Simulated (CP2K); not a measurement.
# C2H4O2 (methyl formate): B3LYP/6-31G(d) (spherical functions)

Wanted: the energy of C2H4O2 (methyl formate). 

The results are computed with CP2K 2026.2.

### Step 1. Starting point

The species is C2H4O2 (8 atoms), meant as a singlet with charge 0. SMILES: `COC=O`. The shape is that of a PBE0-D4/def2-TZVP optimisation. This is one conformer, not always the lowest.

Bond lengths: C1–O2 1.427 Å, O2–C3 1.330 Å, C3–O4 1.196 Å, C1–H5 1.091 Å, C1–H6 1.087 Å, C1–H7 1.091 Å, C3–H8 1.100 Å. Angles: C1–O2–C3 115.2°, O2–C3–O4 125.8°, O2–C1–H5 110.5°, O2–C1–H6 105.9°, O2–C1–H7 110.5°, O2–C3–H8 109.2°, O4–C3–H8 125.0°, H5–C1–H6 110.6°, H5–C1–H7 108.9°, H6–C1–H7 110.6°.

### Step 2. The energy at B3LYP/6-31G(d) (spherical functions)

Input file calc.inp:

```
&GLOBAL
  PROJECT_NAME calc
  RUN_TYPE ENERGY
  PRINT_LEVEL MEDIUM
&END GLOBAL

&FORCE_EVAL
  METHOD QUICKSTEP
  &DFT
    BASIS_SET_FILE_NAME ./6_31gs.basis
    POTENTIAL_FILE_NAME POTENTIAL
    &QS
      METHOD GAPW
      EPS_DEFAULT 1.0E-10
    &END QS
    &MGRID
      CUTOFF 280
      REL_CUTOFF 50
      NGRIDS 4
    &END MGRID
    &POISSON
      PERIODIC NONE
      POISSON_SOLVER WAVELET
    &END POISSON
    &SCF
      SCF_GUESS ATOMIC
      EPS_SCF 1.0E-07
      MAX_SCF 100
      ADDED_MOS 3
      &DIAGONALIZATION
        ALGORITHM STANDARD
      &END DIAGONALIZATION
      &MIXING
        METHOD DIRECT_P_MIXING
        ALPHA 0.4
      &END MIXING
    &END SCF
    &XC
      &XC_FUNCTIONAL
        &HYB_GGA_XC_B3LYP
        &END HYB_GGA_XC_B3LYP
      &END XC_FUNCTIONAL
      &HF
        FRACTION 0.2
        &SCREENING
          EPS_SCHWARZ 1.0E-10
        &END SCREENING
        &MEMORY
          MAX_MEMORY 1050
        &END MEMORY
      &END HF
    &END XC
    &PRINT
      &MOMENTS
        PERIODIC F
        REFERENCE COM
        MAX_MOMENT 1
      &END MOMENTS
      &MO ON
        ENERGIES T
        OCCUPATION_NUMBERS T
        NDIGITS 6
        &EACH
          QS_SCF 0
        &END EACH
        ADD_LAST NUMERIC
      &END MO
      &LOWDIN ON
      &END LOWDIN
      &HIRSHFELD OFF
      &END HIRSHFELD
    &END PRINT
  &END DFT
  &SUBSYS
    &CELL
      ABC 14 14 14
      PERIODIC NONE
    &END CELL
    &COORD
      C      0.012500     1.014000    -0.113700
      O      0.065700    -0.091700     0.787600
      C      0.016500    -1.291800     0.216700
      O     -0.066200    -1.504700    -0.957200
      H     -0.916500     0.996100    -0.684900
      H      0.062500     1.905400     0.506600
      H      0.853900     0.981700    -0.806900
      H      0.064000    -2.066100     0.996100
    &END COORD
    &TOPOLOGY
      &CENTER_COORDINATES
      &END CENTER_COORDINATES
    &END TOPOLOGY
    &KIND C
      BASIS_SET 6-31Gs
      POTENTIAL ALL
      LEBEDEV_GRID 194
      RADIAL_GRID 100
    &END KIND
    &KIND O
      BASIS_SET 6-31Gs
      POTENTIAL ALL
      LEBEDEV_GRID 194
      RADIAL_GRID 100
    &END KIND
    &KIND H
      BASIS_SET 6-31Gs
      POTENTIAL ALL
      LEBEDEV_GRID 194
      RADIAL_GRID 100
    &END KIND
  &END SUBSYS
&END FORCE_EVAL
```

On the command line:

```
$ OMP_NUM_THREADS=1 cp2k.psmp -i calc.inp -o calc.out
```

Output:

```text
CP2K| version string:                                       CP2K version 2026.2
[...]
 GLOBAL| Method name                                                        CP2K
[...]
 GLOBAL| Run type                                                         ENERGY
[...]
 DFT| Spin restricted Kohn-Sham (RKS) calculation                            RKS
 DFT| Multiplicity                                                             1
[...]
 DFT| Charge                                                                   0
[...]
 FUNCTIONAL| HYB_GGA_XC_B3LYP:
[...]
 QS| Method:                                                                GAPW
[...]
 QS| Density cutoff [a.u.]:                                                140.0
[...]
 QS| Relative density cutoff [a.u.]:                                        25.0
[...]
                             - Atoms:                                          8
[...]
                             - Spherical basis functions:                     64
[...]
 Number of electrons:                                                         32
[...]
     1 P_Mix/Diag. 0.40E+00    8.0     0.57341858      -229.7851097794 -2.30E+02
[...]
    17 DIIS/Diag.  0.18E-06    5.4     0.00000005      -229.0575996653 -7.11E-13
  *** SCF run converged in    17 steps ***
[...]
  Overlap energy of the core charge distribution:               0.00000613909537
  Self energy of the core charge distribution:               -209.68762952931704
  Core Hamiltonian energy:                                    -25.32233127739694
  Hartree energy:                                              67.33484016308861
  Exchange-correlation energy:                                -10.09204941439583
  Hartree-Fock Exchange energy:                                -5.65065895750602
[...]
                     Mulliken Population Analysis
 #  Atom  Element  Kind  Atomic population                           Net charge
       1     C        1          6.218866                             -0.218866
       2     O        2          8.397211                             -0.397211
       3     C        1          5.634226                              0.365774
       4     O        2          8.393885                             -0.393885
       5     H        3          0.827353                              0.172647
       6     H        3          0.833562                              0.166438
       7     H        3          0.827347                              0.172653
       8     H        3          0.867550                              0.132450
 # Total charge                             32.000000                  0.000000
[...]
  Dipole moment [Debye]
    X=  0.8806284E-01 Y=  0.1449401E+01 Z=  0.1105882E+01  Total=      1.8252376
 ENERGY| Total FORCE_EVAL ( QS ) energy [hartree]           -229.057599665255168
[...]
```

Run time: 98 s. Hardware: 1 thread of Arm Neoverse N1, shared host; peak memory 1.1 GiB.

### Step 3. Summary of results

At B3LYP/6-31G* (spherical functions):

```
     quantity          value
 total energy  -229.05760 Eh
dipole moment         1.83 D
  HOMO energy       -7.70 eV
  LUMO energy        0.28 eV
HOMO–LUMO gap        7.98 eV
```

What this shows: Mulliken charges run from -0.40 on O2 to +0.37 on C3; they depend strongly on the basis.
